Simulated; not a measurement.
## Structure relaxation of SnAu3

Method: DFT PBE, scalar-relativistic, plane waves, PAW. Cutoff 420 eV, Γ-centred k mesh, Gaussian smearing, no spin polarisation in the final step.

SnAu3 was placed on the sites of a reported K3N cell (P6_3/mcm, No. 193), with Sn in place of N, Au in place of K, at a guessed volume.

```xyz
8
Lattice="5.9543 0.0000 0.0000 -2.9772 5.1566 0.0000 0.0000 0.0000 5.7970" Properties=species:S:1:pos:R:3 pbc="T T T"
Sn    0.0000    0.0000    0.0000
Sn    0.0000    0.0000    2.8985
Au    1.5481    0.0000    1.4493
Au    0.7741    1.3407    4.3478
Au   -0.7741    1.3407    1.4493
Au    4.4062    0.0000    4.3478
Au    2.2031    3.8159    1.4493
Au   -2.2031    3.8159    4.3478
```

Cell and atoms relax at zero pressure; the relaxation can't lower the symmetry of the start. After a coarse first stage the cell is made exact in the group found at 0.06 Å.

Formation energies are uncorrected and refer to the elements' standard structures at the same level.

**Question.** Describe the relaxed structure.

**Answer.** It keeps P6_3/mcm (No. 193), but not the shape of the type it started on. Conventional cell: a = 5.436 Å, c = 6.730 Å. Around Sn lie 6 Au at 2.94 Å, 2 Sn at 3.37 Å and 6 Au at 3.47 Å; around Au lie 4 Au at 2.77 Å, 2 Sn at 2.94 Å, 2 Au at 3.42 Å and 2 Sn at 3.47 Å.

```
Sn Au
1.0
     5.43554    0.00000    0.00000
    -2.71777    4.70732    0.00000
     0.00000    0.00000    6.73019
Sn Au
2 6
Direct
  0.00000 0.00000 0.00000
  0.00000 0.00000 0.50000
  0.44252 0.00000 0.25000
  0.44252 0.44252 0.75000
  0.00000 0.44252 0.25000
  0.55748 0.00000 0.75000
  0.55748 0.55748 0.25000
  0.00000 0.55748 0.75000
```

**Question.** What are its volume, energy, density and gap?

**Answer.** The volume per atom is 21.53 Å³, the density is 13.69 g/cm³ and the energy over the elements is 0.00 eV/atom. The gap on the 12×12×6 mesh is 0 eV (a metal).

The final run used a 12×12×6 mesh on its 8-atom cell and 0.10 eV smearing. For metals, differences of a few meV/atom aren't resolved. Spin–orbit coupling is left out. Symmetry constrained the relaxation, so the result can be a saddle point.

Cost: 4 runs of about 8.4 core-minutes in all, on Arm Neoverse V1 (shared hosts).